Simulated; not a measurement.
## Hydrogen shift through a shuttle

Start structure (CH4FNO, closed shell), relaxed at PBE0-D4/def2-TZVP:

H1  (-0.821, 0.104, 0.882)
N2  (0.119, -0.271, 0.896)
C3  (0.831, -0.270, -0.232)
H4  (1.841, -0.694, -0.132)
O5  (0.433, 0.156, -1.308)
H6  (-1.031, 0.688, -1.125)
F7  (-1.878, 0.923, -0.728)
H8  (0.505, -0.636, 1.747)
(Å)

The step: CH₃NO ([NH2][CH][O]) + HF → CH₃NO ([NH][CH][OH]) + HF; bonds formed: H1–F7, O5–H6; bonds broken: H1–N2, H6–F7. Program: an electronic-structure code. Basis: def2-TZVPP and def2-QZVPP. Cores are frozen in the correlated methods. Extrapolation: Hartree–Fock as exp(−7.88 √X), correlation as X^−2.97. Energies below are by CCSD(T) at an estimated basis limit (MP2 extrapolated from triple and quadruple zeta, plus CCSD(T) − MP2 in triple zeta).

Problem. What are the electronic barrier and the energy of the step, from the start structure to the end structure? (An estimate is asked for; the value comes from the calculation.)

Solution. By the calculation: Barrier 15.09 kcal/mol; step energy 9.73 kcal/mol (uphill); reverse barrier, their difference, 5.36 kcal/mol. Barrier and step energy count from the start structure, the reverse barrier from the end structure.

The saddle point: One imaginary mode of 866i cm⁻¹.
```
 pair  start (Å)  saddle (Å)  end (Å)
H1–F7       2.09        1.21     0.99
O5–H6       1.57        1.06     0.98
H1–N2       1.01        1.21     1.54
H6–F7       0.96        1.40     1.80
```

Zero-point energy (harmonic, PBE0-D4): ZPE is 37.46 kcal/mol at the start and 35.30 kcal/mol at the saddle, so the barrier goes from 15.09 to 12.93 kcal/mol.

No T1 diagnostic of these runs exceeds 0.016.

Labels in which every atom is bracketed show which atoms are joined, not bond orders.

For scale, one of the runs: CCSD(T)/def2-TZVPP, 180 basis functions, launched by `dft run in.yaml --threads 2 --pin off --events-out ev --progress --plain --max-ram 4352MiB`. Time: 60 s of wall clock on 2 CPU threads; the host was shared. Peak host memory: 1.9 GiB.
